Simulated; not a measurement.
## Nudged elastic band run: CH$_{3}$NSi

The input (input.yaml):

```yaml
crystal:
  periodic: [false, false, false]
  atoms:
    - { symbol: C, position_ang: [-0.432538, -0.937205, -0.130934] }
    - { symbol: "N", position_ang: [0.819231, -1.019517, 0.282321] }
    - { symbol: Si, position_ang: [0.201979, 0.705086, 0.039943] }
    - { symbol: H, position_ang: [-1.166046, -1.724977, -0.354054] }
    - { symbol: H, position_ang: [0.692751, 1.429568, -1.103882] }
    - { symbol: H, position_ang: [-0.073276, 1.482946, 1.220306] }
basis:
  gaussian: { orbitals: STO-3G }
hamiltonian:
  xc: pbe0
  dispersion: d4
neb:
  order_check: false
  images: 4
  f_tol: 0.05
  max_iterations: 60
  climbing: false
  final_atoms:
    - { symbol: C, position_ang: [-1.33883182, -0.58282965, -0.438313] }
    - { symbol: "N", position_ang: [-0.1100082, -0.93922137, -0.02473681] }
    - { symbol: Si, position_ang: [-0.02955464, 0.81549114, -0.03889486] }
    - { symbol: H, position_ang: [0.28751027, -1.89688314, 0.12848154] }
    - { symbol: H, position_ang: [0.99027781, 1.24352121, -0.9704401] }
    - { symbol: H, position_ang: [0.24270759, 1.29582281, 1.29760323] }
  initial_path:
    images:
      - { positions_ang: [[-0.432538, -0.937205, -0.130934], [0.819231, -1.019517, 0.282321], [0.201979, 0.705086, 0.039943], [-1.166046, -1.724977, -0.354054], [0.692751, 1.429568, -1.103882], [-0.073276, 1.482946, 1.220306]] }
      - { positions_ang: [[-0.59215653, -0.84947732, -0.18382153], [0.61068022, -0.9892486, 0.21522008], [0.10491863, 0.76207192, 0.00942021], [-0.89022248, -1.82815392, -0.26710176], [0.78994074, 1.39007942, -1.0907727], [0.01894041, 1.45062952, 1.2707557]] }
      - { positions_ang: [[-0.75177506, -0.76174965, -0.23670906], [0.40212945, -0.9589802, 0.14811915], [0.00785827, 0.81905784, -0.02110258], [-0.61439896, -1.93133085, -0.18014952], [0.88713049, 1.35059083, -1.0776634], [0.11115682, 1.41831303, 1.32120541]] }
      - { positions_ang: [[-0.93303383, -0.69087458, -0.29818486], [0.21628161, -0.94292108, 0.08670759], [-0.03844846, 0.84113887, -0.03687016], [-0.32368771, -1.96571208, -0.08364241], [0.94663585, 1.31338147, -1.05097502], [0.17435354, 1.38088839, 1.33666486]] }
      - { positions_ang: [[-1.13593282, -0.63685211, -0.36824893], [0.05313671, -0.94107123, 0.03098539], [-0.03400155, 0.82831501, -0.03788251], [-0.01808872, -1.93129761, 0.02241957], [0.96845683, 1.27845134, -1.01070756], [0.20853056, 1.3383556, 1.31713404]] }
      - { positions_ang: [[-1.33883182, -0.58282965, -0.438313], [-0.1100082, -0.93922137, -0.02473681], [-0.02955464, 0.81549114, -0.03889486], [0.28751027, -1.89688314, 0.12848154], [0.99027781, 1.24352121, -0.9704401], [0.24270759, 1.29582281, 1.29760323]] }
```

Launched with:

```bash
$ dft run input.yaml --threads 1 --pin off --max-ram 2048MiB --backend cpu --events-out ev --progress --plain --runs-dir out
```

Output, in part (warnings, iteration lines, the closing report on the highest movable image, with atoms numbered from 0):

```
NEB end point (image 0): max|allowed force component| = 4.072e-3 eV/Å (the criterion of neb.relax_end_points is 1.000e-2)
NEB end point (image 5): max|allowed force component| = 2.868e-3 eV/Å (the criterion of neb.relax_end_points is 1.000e-2)
NEB iter   1: max|band force component| = 9.239e0 eV/Å  barrier→ = 5.0589 eV  barrier← = 3.6084 eV  Δτ_max = 0.0851 Å  (126 SCF iters)
NEB iter   2: max|band force component| = 2.453e0 eV/Å  barrier→ = 4.4442 eV  barrier← = 2.9938 eV  Δτ_max = 0.0290 Å  (105 SCF iters)
NEB iter   3: max|band force component| = 9.422e-1 eV/Å  barrier→ = 4.3652 eV  barrier← = 2.9147 eV  Δτ_max = 0.1810 Å  (105 SCF iters)
NEB iter   4: max|band force component| = 9.288e-1 eV/Å  barrier→ = 4.1487 eV  barrier← = 2.6983 eV  Δτ_max = 0.2000 Å  (108 SCF iters)
NEB iter   5: max|band force component| = 8.871e-1 eV/Å  barrier→ = 3.7104 eV  barrier← = 2.2599 eV  Δτ_max = 0.0990 Å  (122 SCF iters)
NEB iter   6: max|band force component| = 4.389e-1 eV/Å  barrier→ = 3.5787 eV  barrier← = 2.1283 eV  Δτ_max = 0.1459 Å  (107 SCF iters)
NEB iter   7: max|band force component| = 2.112e-1 eV/Å  barrier→ = 3.4590 eV  barrier← = 2.0086 eV  Δτ_max = 0.0179 Å  (106 SCF iters)
NEB iter   8: max|band force component| = 7.219e-2 eV/Å  barrier→ = 3.4489 eV  barrier← = 1.9984 eV  Δτ_max = 0.0062 Å  (112 SCF iters)
NEB iter   9: max|band force component| = 4.224e-2 eV/Å  barrier→ = 3.4513 eV  barrier← = 2.0008 eV  Δτ_max = 0.0000 Å  (189 SCF iters)
Total energy: -10317.81662287 eV, -379.1727672230 hartree
Atom 0 at    -1.190017    -0.720335     0.007471 Å, force    -1.088735     0.458436     0.181299 eV/Å
Atom 1 at     0.164580    -1.058743     0.384790 Å, force    -0.664159    -0.162738    -0.899399 eV/Å
Atom 2 at     0.036628     0.738811    -0.018593 Å, force    -0.057042     0.065993    -0.001675 eV/Å
Atom 3 at    -0.050167    -1.618159    -0.574089 Å, force     1.522845    -0.204444     0.693659 eV/Å
Atom 4 at     0.964150     1.112690    -1.058681 Å, force    -0.146464     0.045468    -0.071306 eV/Å
Atom 5 at     0.116927     1.481637     1.212802 Å, force     0.433555    -0.202715     0.097422 eV/Å
Dipole moment:     0.224381     0.218143    -0.234995 e Å
```

The forces met the threshold. Neighbouring images differ by up to 2.3 eV, so the band resolves the path poorly. No image climbed, so the highest image needn't sit at the top of the path. The orbitals stay closed-shell, which can raise the energy where a bond breaks towards radicals; this wasn't checked here. Limits of this set-up: minimal basis.

Final band (atoms are numbered from 1 in the order of the input):

```csv
image,path coordinate (Å),energy (eV),C1–H4 (Å),N2–H4 (Å)
0,0.00,0.00,1.10,2.20
1,0.58,0.58,1.08,2.07
2,1.15,2.83,1.14,1.63
3,1.73,3.45,1.56,1.13
4,2.31,2.03,2.00,1.04
5,2.89,1.45,2.17,1.05
```

Run time: 28 s on 1 thread of Arm Neoverse V2, on a shared host, peak memory 0.081 GiB.
